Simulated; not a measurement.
Level of theory: B3LYP-D3(BJ)/def2-TZVP run with an electronic-structure code. No frequencies were computed at this level.

Input:
```yaml
crystal:
  periodic: [false, false, false]
  atoms:
    - { symbol: C, position_ang: [0.796482, -1.467351, 1.82374] }
    - { symbol: C, position_ang: [0.380473, -1.607276, 0.394067] }
    - { symbol: C, position_ang: [-0.229884, -0.247467, 0.271623] }
    - { symbol: C, position_ang: [1.151028, -0.416592, 0.82034] }
    - { symbol: H, position_ang: [1.58951, -2.110153, 2.185722] }
    - { symbol: H, position_ang: [0.041509, -1.246196, 2.570731] }
    - { symbol: H, position_ang: [0.532259, -2.387578, -0.319582] }
    - { symbol: H, position_ang: [-0.332449, 0.174186, -0.720752] }
    - { symbol: H, position_ang: [-1.032439, 0.030242, 0.946658] }
    - { symbol: H, position_ang: [2.087244, 0.015231, 0.54064] }
basis:
  gaussian: { orbitals: def2-tzvp }
hamiltonian:
  xc: b3lyp
  dispersion: d3bj
relax:
  max_steps: 150
```

Output:

```
Functional definition: B3LYP
984 factors; their error is unknown
mean field evaluation 1: about -4234.9526 eV, gradient 6.5e1 eV
mean field evaluation 2: about -4224.2087 eV, gradient 9.3e1 eV
mean field evaluation 4: about -4245.1687 eV, gradient 3.7e0 eV
mean field evaluation 8: about -4245.1938 eV, gradient 1.9e-2 eV
mean field evaluation 16: about -4245.1662 eV, gradient 1.3e-5 eV
mean field -4245.16622002 eV, -156.0069811088 hartree, gradient 6.7e-6 eV, S^2 0.000000; 0 other end points of the search recorded, 0 dependent functions left out
reference -4245.16646394 eV, -156.0069900725 hartree; 15, 15 occupied and 145, 145 virtual orbitals, 984 factors
relax step   1: F+E_penalty+E_count = -4245.44677007 eV  Δ(F+E_penalty+E_count) = +0.000e0 eV  max|allowed force component| = 5.544e-1 eV/Å  Δτ_max = 0.0000 Å  (28 SCF iters, accepted)
these checks for a lower state are left out or cut short: starts, cluster_reference, orbital_swaps, neighbouring_geometries, increment
984 factors; their error is unknown
mean field -4245.18869013 eV, -156.0078068702 hartree, gradient 2.1e-5 eV, S^2 0.000000; 0 other end points of the search recorded, 0 dependent functions left out
reference -4245.18893453 eV, -156.0078158515 hartree; 15, 15 occupied and 145, 145 virtual orbitals, 984 factors
relax step   2: F+E_penalty+E_count = -4245.46872153 eV  Δ(F+E_penalty+E_count) = -2.195e-2 eV  max|allowed force component| = 1.251e-1 eV/Å  Δτ_max = 0.0370 Å  (30 SCF iters, accepted)
these checks for a lower state are left out or cut short: starts, cluster_reference, orbital_swaps, neighbouring_geometries, increment
984 factors; their error is unknown
mean field evaluation 32: about -4245.1977 eV, gradient 2.1e-5 eV
mean field -4245.19774571 eV, -156.0081396563 hartree, gradient 2.1e-5 eV, S^2 0.000000; 0 other end points of the search recorded, 0 dependent functions left out
reference -4245.19799049 eV, -156.0081486518 hartree; 15, 15 occupied and 145, 145 virtual orbitals, 984 factors
relax step   3: F+E_penalty+E_count = -4245.47768510 eV  Δ(F+E_penalty+E_count) = -8.964e-3 eV  max|allowed force component| = 1.751e-1 eV/Å  Δτ_max = 0.0322 Å  (31 SCF iters, accepted)
these checks for a lower state are left out or cut short: starts, cluster_reference, orbital_swaps, neighbouring_geometries, increment
984 factors; their error is unknown
mean field -4245.19983067 eV, -156.0082162772 hartree, gradient 2.0e-5 eV, S^2 0.000000; 0 other end points of the search recorded, 0 dependent functions left out
reference -4245.20007552 eV, -156.0082252753 hartree; 15, 15 occupied and 145, 145 virtual orbitals, 984 factors
relax step   4: F+E_penalty+E_count = -4245.48005274 eV  Δ(F+E_penalty+E_count) = -2.368e-3 eV  max|allowed force component| = 9.101e-2 eV/Å  Δτ_max = 0.0146 Å  (30 SCF iters, accepted)
these checks for a lower state are left out or cut short: starts, cluster_reference, orbital_swaps, neighbouring_geometries, increment
984 factors; their error is unknown
mean field -4245.19884901 eV, -156.0081802019 hartree, gradient 2.1e-5 eV, S^2 0.000000; 0 other end points of the search recorded, 0 dependent functions left out
reference -4245.19909400 eV, -156.0081892052 hartree; 15, 15 occupied and 145, 145 virtual orbitals, 984 factors
relax step   5: F+E_penalty+E_count = -4245.47922049 eV  Δ(F+E_penalty+E_count) = +8.323e-4 eV  max|allowed force component| = 8.065e-2 eV/Å  Δτ_max = 0.0390 Å  (30 SCF iters, rejected (line search))
these checks for a lower state are left out or cut short: starts, cluster_reference, orbital_swaps, neighbouring_geometries, increment
984 factors; their error is unknown
mean field -4245.20088006 eV, -156.0082548416 hartree, gradient 2.1e-5 eV, S^2 0.000000; 0 other end points of the search recorded, 0 dependent functions left out
reference -4245.20112487 eV, -156.0082638383 hartree; 15, 15 occupied and 145, 145 virtual orbitals, 984 factors
relax step   6: F+E_penalty+E_count = -4245.48114657 eV  Δ(F+E_penalty+E_count) = -1.094e-3 eV  max|allowed force component| = 6.959e-3 eV/Å  Δτ_max = 0.0166 Å  (31 SCF iters, accepted)
984 factors; their error is unknown
mean field evaluation 64: about -4245.2009 eV, gradient 2.0e-5 eV
mean field -4245.20088006 eV, -156.0082548416 hartree, gradient 2.1e-5 eV, S^2 0.000000; 1 other end points of the search recorded, 0 dependent functions left out
reference -4245.20112487 eV, -156.0082638383 hartree; 15, 15 occupied and 145, 145 virtual orbitals, 984 factors
Total energy: -4245.48139138 eV, -156.0185634426 hartree
Atom 0 at     0.799892    -1.477019     1.844579 Å, force    -0.002805     0.003182    -0.003816 eV/Å
Atom 1 at     0.343378    -1.597286     0.426448 Å, force    -0.000966     0.003836     0.003654 eV/Å
Atom 2 at    -0.246226    -0.233658     0.262591 Å, force     0.002454    -0.003069     0.004137 eV/Å
Atom 3 at     1.115961    -0.403469     0.853843 Å, force    -0.004747    -0.002006     0.001562 eV/Å
Atom 4 at     1.619374    -2.117525     2.152334 Å, force    -0.002982    -0.000255     0.006102 eV/Å
Atom 5 at     0.064895    -1.280582     2.624504 Å, force     0.005681    -0.004388     0.001987 eV/Å
Atom 6 at     0.586071    -2.337537    -0.315837 Å, force     0.002903    -0.004253    -0.005262 eV/Å
Atom 7 at    -0.297536     0.160813    -0.746504 Å, force    -0.005768     0.003057     0.001887 eV/Å
Atom 8 at    -1.071005     0.069490     0.906744 Å, force    -0.000235     0.002644    -0.006959 eV/Å
Atom 9 at     2.068930    -0.046180     0.504485 Å, force     0.006466     0.001252    -0.003291 eV/Å
Dipole moment:     0.107340    -0.034380    -0.098002 e Å
```

Cost: very roughly 30 core-seconds.
